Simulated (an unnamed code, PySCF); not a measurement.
Pair of molecules: HCl (SMILES Cl) (first 2 atoms) with HCl (SMILES Cl); geometry from B3LYP-D3(BJ)/def2-TZVP.
(charge 0, multiplicity 1):
```xyz
4

Cl    -0.163     0.379    -0.102
H      0.964    -0.229    -0.196
Cl     0.379     0.137     3.600
H      0.006     0.322     2.381
```

Counterpoise-corrected where a basis set is named; no monomer relaxation. Rows marked so take none.

Cores are frozen in the correlated methods. CBS: X⁻³ extrapolation of the correlation energy, Hartree–Fock from the larger set. Rows in 6-31G* carry no dispersion term and start afresh at each structure (6-31G* with six Cartesian d functions).

Codes used: unnamed code (Gaussian orbitals); PySCF for 6-31G* rows, the dispersion terms. Each number belongs to the level named beside it.

```json
[
 {"level": "HF/6-31G* (no counterpoise)", "interaction energy (kJ/mol)": "-1.8"},
 {"level": "PBE-D4/def2-TZVPPD", "interaction energy (kJ/mol)": "-10.6"},
 {"level": "B3LYP-D3(BJ)/def2-TZVPPD", "interaction energy (kJ/mol)": "-9.4"},
 {"level": "B2PLYP-D3(BJ)/def2-TZVPPD", "interaction energy (kJ/mol)": "-8.3"},
 {"level": "SCS-MP2/aug-cc-pV(T+d)Z", "interaction energy (kJ/mol)": "-6.4"},
 {"level": "SCS-MP2/aug-cc-pV(Q+d)Z", "interaction energy (kJ/mol)": "-6.9"},
 {"level": "CCSD/aug-cc-pV(D+d)Z", "interaction energy (kJ/mol)": "-4.6"},
 {"level": "CCSD(T)/aug-cc-pV(D+d)Z", "interaction energy (kJ/mol)": "?"},
 {"level": "CCSD(T)/CBS(aug-cc-pV(T+d)Z, aug-cc-pV(Q+d)Z)", "interaction energy (kJ/mol)": "-8.4"}
]
```

**Question.** Some entries are withheld; supply them.

**Answer.** 
- CCSD(T)/aug-cc-pV(D+d)Z, interaction energy (kJ/mol): -5.5

The unnamed code is a quantum-chemistry and plane-wave program.
